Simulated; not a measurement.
Program: an electronic-structure code.

Input:

```yaml
crystal:
  periodic: [false, false, false]
  atoms:
    - { symbol: Al, position_ang: [0.564935, 0.031363, 0.060887] }
    - { symbol: "N", position_ang: [0.968237, -0.035412, 1.802069] }
    - { symbol: H, position_ang: [0.290609, -0.136686, 2.563216] }
    - { symbol: H, position_ang: [1.913179, 0.021882, 2.192713] }
    - { symbol: H, position_ang: [1.768685, 0.193721, -0.967764] }
    - { symbol: H, position_ang: [-0.970545, -0.074867, -0.344722] }
basis:
  gaussian: { orbitals: def2-SVP }
hamiltonian:
  xc: blyp
neb:
  order_check: false
  images: 7
  f_tol: 0.05
  max_iterations: 8
  final_atoms:
    - { symbol: Al, position_ang: [-0.26819787, -0.82779496, -0.42347187] }
    - { symbol: "N", position_ang: [1.54170343, 0.13872163, 1.56628019] }
    - { symbol: H, position_ang: [1.24145126, -0.73036448, 2.01396633] }
    - { symbol: H, position_ang: [0.77627502, 0.78399309, 1.34458178] }
    - { symbol: H, position_ang: [2.19970363, -0.02030664, 0.80066921] }
    - { symbol: H, position_ang: [-0.95583548, 0.65575236, 0.00437336] }
  initial_path:
    images:
      - { positions_ang: [[0.564935, 0.031363, 0.060887], [0.968237, -0.035412, 1.802069], [0.290609, -0.136686, 2.563216], [1.913179, 0.021882, 2.192713], [1.768685, 0.193721, -0.967764], [-0.970545, -0.074867, -0.344722]] }
      - { positions_ang: [[0.42527641, 0.02667521, 0.044351], [1.06963503, -0.02914986, 1.75518526], [0.34091326, -0.17322847, 2.45629792], [1.99696259, 0.07924588, 2.18289544], [1.76500087, 0.14585814, -0.67511044], [-1.06268817, -0.04939989, -0.45722018]] }
      - { positions_ang: [[0.28561783, 0.02198741, 0.02781499], [1.17103307, -0.02288771, 1.70830151], [0.39121752, -0.20977094, 2.34937984], [2.08074619, 0.13660976, 2.17307788], [1.76131673, 0.09799527, -0.38245687], [-1.15483134, -0.02393279, -0.56971836]] }
      - { positions_ang: [[0.14595924, 0.01729962, 0.01127899], [1.2724311, -0.01662557, 1.66141777], [0.44152177, -0.24631342, 2.24246177], [2.16452978, 0.19397364, 2.16326032], [1.7576326, 0.05013241, -0.08980331], [-1.2469745, 0.00153432, -0.68221654]] }
      - { positions_ang: [[0.00630066, 0.01261183, -0.00525702], [1.37382914, -0.01036343, 1.61453403], [0.49182603, -0.28285589, 2.13554369], [2.24831338, 0.25133751, 2.15344276], [1.75394846, 0.00226954, 0.20285025], [-1.33911767, 0.02700143, -0.79471472]] }
      - { positions_ang: [[-0.06232397, -0.19748987, -0.10981073], [1.41579771, 0.02690784, 1.60247057], [0.67923234, -0.39473304, 2.10514935], [1.88030379, 0.38450141, 1.95122752], [1.86538725, -0.0033745, 0.35230499], [-1.24329712, 0.18418916, -0.5949427]] }
      - { positions_ang: [[-0.1309486, -0.40759157, -0.21436444], [1.45776629, 0.0641791, 1.59040711], [0.86663864, -0.50661018, 2.07475501], [1.5122942, 0.5176653, 1.74901227], [1.97682605, -0.00901855, 0.50175973], [-1.14747657, 0.34137689, -0.39517068]] }
      - { positions_ang: [[-0.19957324, -0.61769327, -0.31891816], [1.49973486, 0.10145037, 1.57834365], [1.05404495, -0.61848733, 2.04436067], [1.14428461, 0.65082919, 1.54679702], [2.08826484, -0.01466259, 0.65121447], [-1.05165602, 0.49856463, -0.19539866]] }
      - { positions_ang: [[-0.26819787, -0.82779496, -0.42347187], [1.54170343, 0.13872163, 1.56628019], [1.24145126, -0.73036448, 2.01396633], [0.77627502, 0.78399309, 1.34458178], [2.19970363, -0.02030664, 0.80066921], [-0.95583548, 0.65575236, 0.00437336]] }
  spring: -5.0
```

Command:

```bash
$ dft run input.yaml --threads 1 --pin off --max-ram 2048MiB --backend cpu --events-out ev --progress --plain --runs-dir out
```

Question: What does the program answer?

Answer: The program refused the input.

```
Error: invalid value for `neb.spring`: must be finite and > 0; got -5 eV/Å²
```

The BLYP/def2-SVP path search behind this (6 atoms in its input) lasted 0.03 s of wall time on one thread of Intel Xeon 6975P-C (Granite Rapids). The host was shared, so the time is rough. The program was a development build.
